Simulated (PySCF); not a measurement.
PySCF input (CCSD(T)/cc-pVDZ):

```python
from pyscf import gto, scf, mp, cc as ccmod

mol = gto.M(
    atom='''
    C    -0.01423719   -0.06952151   -1.23419539
    Si    0.00834037    0.17010305    0.73186645
    H    -0.01728263   -1.11287275   -1.56859470
    H    -0.89893486    0.41944684   -1.65979309
    H     0.85959133    0.42084071   -1.68015728
    H    -1.11421076   -0.84675739    1.04684283
    H     1.13949487   -0.84497103    1.02074434
    ''',
    basis='cc-pvdz',
    charge=-1,
    spin=0,
    verbose=4,
)

mf = scf.RHF(mol)
mf.conv_tol = 1e-10
mf.max_cycle = 100
mf.kernel()
mp2 = mp.MP2(mf, frozen=6).run()
cc = ccmod.CCSD(mf, frozen=6)
cc.max_cycle = 100
cc.kernel()
et = cc.ccsd_t()
print(f'E(CCSD(T)) = {cc.e_tot + et:.9f}')
```

End of the output:

```
Extra cycle  E= -329.661489864645  delta_E= -1.53e-12  |g|= 2.66e-07  |ddm|= 2.01e-06
converged SCF energy = -329.661489864645

******** <class 'pyscf.mp.mp2.RMP2'> ********
nocc = 7, nmo = 51
frozen orbitals 6
E(RMP2) = -329.925751536425  E_corr = -0.264261671780125
E(SCS-RMP2) = -329.934522073363  E_corr = -0.273032208717876
E_corr(same-spin) = -0.0508636124057017
E_corr(oppo-spin) = -0.213398059374424

******** <class 'pyscf.cc.ccsd.CCSD'> ********
CC2 = 0
CCSD nocc = 7, nmo = 51
frozen orbitals 6
max_cycle = 100
direct = 0
conv_tol = 1e-07
conv_tol_normt = 1e-05
diis_space = 6
diis_start_cycle = 0
diis_start_energy_diff = 1e+09
Init t2, MP2 energy = -329.925751536216  E_corr(MP2) -0.264261671570679
Init E_corr(CCSD) = -0.264261671570742
cycle = 1  E_corr(CCSD) = -0.29428730406606  dE = -0.0300256325  norm(t1,t2) = 0.0507303
cycle = 2  E_corr(CCSD) = -0.302563487958806  dE = -0.00827618389  norm(t1,t2) = 0.0173814
cycle = 3  E_corr(CCSD) = -0.306131035785014  dE = -0.00356754783  norm(t1,t2) = 0.00730216
cycle = 4  E_corr(CCSD) = -0.306253779581254  dE = -0.000122743796  norm(t1,t2) = 0.00149773
cycle = 5  E_corr(CCSD) = -0.306156415032673  dE = 9.73645486e-05  norm(t1,t2) = 0.000594456
cycle = 6  E_corr(CCSD) = -0.306161105549545  dE = -4.69051687e-06  norm(t1,t2) = 0.000165523
cycle = 7  E_corr(CCSD) = -0.306164569698575  dE = -3.46414903e-06  norm(t1,t2) = 4.97526e-05
cycle = 8  E_corr(CCSD) = -0.306164047339585  dE = 5.2235899e-07  norm(t1,t2) = 1.71287e-05
cycle = 9  E_corr(CCSD) = -0.306163770303073  dE = 2.77036512e-07  norm(t1,t2) = 6.27763e-06
cycle = 10  E_corr(CCSD) = -0.306163612947077  dE = 1.57355996e-07  norm(t1,t2) = 1.68427e-06
cycle = 11  E_corr(CCSD) = -0.30616353278022  dE = 8.0166857e-08  norm(t1,t2) = 7.26469e-07
CCSD converged
E(CCSD) = -329.9676533974255  E_corr = -0.3061635327802199
CCSD(T) correction = -0.00806622947445841
E(CCSD(T)) = -329.975719627
```
